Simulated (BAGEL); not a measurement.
# BNH2F (SMILES N[B]F): ROHF/6-31G(d) (density fitting with qzvpp-jkfit, spherical functions)

Aim: the vertical doublet–quartet gap of BNH2F at ROHF/6-31G* (density fitting with qzvpp-jkfit, spherical functions), from 2 runs. 

Program for the calculation: BAGEL 1.2.2.

1 further run of the same task is left out (set aside as unsound or not needed).

## (1) The system as given

BNH2F: 5 atoms, total charge 0, spin state doublet. As SMILES, `N[B]F`. Geometry: relaxed at PBE0-D4/def2-TZVP. This is one conformer, not always the lowest.

Bond lengths: N1–B2 1.384 Å, B2–F3 1.324 Å, N1–H4 1.003 Å, N1–H5 1.010 Å. Angles: N1–B2–F3 122.6°, B2–N1–H4 122.5°, B2–N1–H5 122.8°, H4–N1–H5 114.7°.

## (2) A single-point energy at ROHF/6-31G(d) (density fitting with qzvpp-jkfit, spherical functions)

calc.json

```json
{ "bagel" : [

{
  "title" : "molecule",
  "basis" : "6-31gs.json",
  "df_basis" : "qzvpp-jkfit",
  "angstrom" : "true",
  "geometry" : [
    { "atom" : "N", "xyz" : [      -0.315200,       0.284600,      -0.298300 ] },
    { "atom" : "B", "xyz" : [       0.256800,      -0.904700,       0.119300 ] },
    { "atom" : "F", "xyz" : [       1.186500,      -0.957100,       1.060600 ] },
    { "atom" : "H", "xyz" : [      -1.019600,       0.322000,      -1.012000 ] },
    { "atom" : "H", "xyz" : [      -0.058500,       1.181700,       0.088900 ] }
  ]
},

{
  "title" : "rohf",
  "charge" : 0,
  "nopen" : 1
},

{
  "title" : "print",
  "file" : "orbitals.molden",
  "orbitals" : "true"
}

]}
```

The basis set 6-31G* is read from a file made from the Basis Set Exchange's data (not shown).

Run with:

```console
$ BAGEL_NUM_THREADS=1 BAGEL calc.json > calc.out
```

The program printed:

```text
* using 1 threads per process

  ===============================================================
  ===============================================================

  *** Geometry ***

  { "atom" : "N", "xyz" : [     -0.595642,      0.537816,     -0.563705 ] },
  { "atom" : "B", "xyz" : [      0.485282,     -1.709635,      0.225444 ] },
  { "atom" : "F", "xyz" : [      2.242160,     -1.808657,      2.004244 ] },
  { "atom" : "H", "xyz" : [     -1.926765,      0.608492,     -1.912403 ] },
  { "atom" : "H", "xyz" : [     -0.110549,      2.233089,      0.167997 ] },

  Number of auxiliary basis functions:      265

  Since a DF basis is specified, we compute 2- and 3-index integrals:
    o Being stored without compression. Storage requirement is 0.004 GB

  Number of basis functions:       46
  Number of electrons      :       23

    * METHOD: MOLECULE                             0.07

  *** Open-shell HF ***

  === Nuclear Repulsion ===
    58.8227885921

      * DIIS with orbital gradients will be used.

  === ROHF iteration (6-31gs.json) ===
      0       -179.57136463          0.06612988           0.02
      1       -179.71395607          0.03816429           0.02
      2       -179.75232851          0.02106158           0.02
      3       -179.76901010          0.00198566           0.01
      4       -179.76954336          0.00059416           0.01
      5       -179.76963096          0.00019301           0.01
      6       -179.76964200          0.00004455           0.02
      7       -179.76964637          0.00000983           0.02
      8       -179.76964751          0.00000346           0.02
      9       -179.76964761          0.00000102           0.02
     10       -179.76964763          0.00000043           0.01
     11       -179.76964764          0.00000017           0.01
     12       -179.76964763          0.00000004           0.02
     13       -179.76964764          0.00000002           0.02
     14       -179.76964764          0.00000001           0.02
    * SCF iteration converged.

    * S^2 (ROHF) is 0.7500

    * Permanent dipole moment:
           (    0.525080,    -0.661984,     0.443431) a.u.

    * METHOD: ROHF                                 0.30

    * METHOD: PRINT                                0.00

  ===============================================================
```

It took 0.55 s on 1 thread of Intel Xeon 6975P-C (Granite Rapids), shared host; peak memory 0.079 GiB.

## (3) The quartet

input.json

```json
{ "bagel" : [

{
  "title" : "molecule",
  "basis" : "6-31gs.json",
  "df_basis" : "qzvpp-jkfit",
  "angstrom" : true,
  "geometry" : [
    { "atom" : "N", "xyz" : [      -0.315200,       0.284600,      -0.298300 ] },
    { "atom" : "B", "xyz" : [       0.256800,      -0.904700,       0.119300 ] },
    { "atom" : "F", "xyz" : [       1.186500,      -0.957100,       1.060600 ] },
    { "atom" : "H", "xyz" : [      -1.019600,       0.322000,      -1.012000 ] },
    { "atom" : "H", "xyz" : [      -0.058500,       1.181700,       0.088900 ] }
  ]
},

{ "title" : "rohf", "nopen" : 3 },

{ "title" : "print", "file" : "orbitals.molden", "orbitals" : true }

]}
```

The basis set 6-31G* is read from a file made from the Basis Set Exchange's data (not shown).

Run with:

```console
$ BAGEL_NUM_THREADS=1 BAGEL input.json > input.out
```

The program printed:

```text
* using 1 threads per process

  ===============================================================
  ===============================================================

  *** Geometry ***

  { "atom" : "N", "xyz" : [     -0.595642,      0.537816,     -0.563705 ] },
  { "atom" : "B", "xyz" : [      0.485282,     -1.709635,      0.225444 ] },
  { "atom" : "F", "xyz" : [      2.242160,     -1.808657,      2.004244 ] },
  { "atom" : "H", "xyz" : [     -1.926765,      0.608492,     -1.912403 ] },
  { "atom" : "H", "xyz" : [     -0.110549,      2.233089,      0.167997 ] },

  Number of auxiliary basis functions:      265

  Since a DF basis is specified, we compute 2- and 3-index integrals:
    o Being stored without compression. Storage requirement is 0.004 GB

  Number of basis functions:       46
  Number of electrons      :       23

    * METHOD: MOLECULE                             0.05

  *** Open-shell HF ***

  === Nuclear Repulsion ===
    58.8227885921

      * DIIS with orbital gradients will be used.

  === ROHF iteration (6-31gs.json) ===
      0       -179.38652957          0.05376733           0.01
      1       -179.49870770          0.02948210           0.01
      2       -179.52276160          0.01703475           0.01
      3       -179.53434467          0.00195398           0.01
      4       -179.53478433          0.00045308           0.01
      5       -179.53486602          0.00015560           0.01
      6       -179.53487763          0.00003508           0.01
      7       -179.53488154          0.00000718           0.01
      8       -179.53488224          0.00000264           0.01
      9       -179.53488230          0.00000077           0.01
     10       -179.53488231          0.00000028           0.01
     11       -179.53488231          0.00000009           0.01
     12       -179.53488231          0.00000003           0.01
     13       -179.53488231          0.00000001           0.01
     14       -179.53488231          0.00000001           0.01
    * SCF iteration converged.

    * S^2 (ROHF) is 3.7500

    * Permanent dipole moment:
           (    1.230547,    -2.152495,     0.955187) a.u.

    * METHOD: ROHF                                 0.25

    * METHOD: PRINT                                0.00

  ===============================================================
```

Run time: 0.47 s. Hardware: 1 thread of Intel Xeon 6975P-C (Granite Rapids), shared host; peak memory 0.079 GiB.

## (4) Results

Level: ROHF/6-31G* (density fitting with qzvpp-jkfit, spherical functions).

| quantity | value |
| --- | --- |
| doublet: total energy | -179.76965 Eh |
| doublet: dipole moment | 2.43 D |
| doublet: ⟨S²⟩ | 0.750 |
| quartet: total energy | -179.53488 Eh |
| quartet: dipole moment | 6.75 D |
| quartet: ⟨S²⟩ | 3.750 |
| vertical energy of the quartet above the doublet | 6.388 eV |

**Reading.** At this shape the quartet lies 6.39 eV (616 kJ/mol) above the doublet.
